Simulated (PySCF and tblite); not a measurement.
Values are calculated unless marked as measured or tabulated.
4 constitutional isomers of C4H5N:

| isomer | SMILES |
| --- | --- |
| A | [C-:1]#[N+:2][CH:3]1[CH2:4][CH2:5]1 |
| B | [CH3:1]/[CH:2]=[CH:3]\[C:4]#[N:5] |
| C | [N:1]#[C:2][CH:3]1[CH2:4][CH2:5]1 |
| D | [CH:1]#[C:2][C@@H:3]1[CH2:4][NH:5]1 |

Protocol: conformer search, at most 6 conformers an isomer, GFN2-xTB geometries, energies PBE0/def2-TZVP (IEF-PCM, chloroform) (D3(BJ) added where defined), weights at 298.15 K with GFN2-xTB thermal terms. Programs: PySCF with density fitting and tblite.

Equilibrium rotational constants and dipole components of each isomer's leading conformer, in random order:

| set | A (MHz) | B (MHz) | C (MHz) | abs μa | abs μb | abs μc (D) |
| --- | --- | --- | --- | --- | --- | --- |
| P | 16043 | 3782 | 3563 | 4.75 | 0.00 | 1.15 |
| Q | 12216 | 3559 | 2804 | 4.96 | 1.98 | 0.00 |
| R | 15997 | 3529 | 3344 | 5.17 | 0.00 | 1.13 |
| S | 17089 | 3470 | 3333 | 0.48 | 0.98 | 0.91 |

(1) Match sets and isomers.

The whole study took 2.2 min on 1 thread of Arm Neoverse N1, on a host shared with other jobs (rough), peak memory 0.75 GiB, launched as `OMP_NUM_THREADS=1 python ens_run.py task.json out`.

## Answers

(1) P is A (Cs), Q is B (Cs), R is C (Cs), S is D (C1).
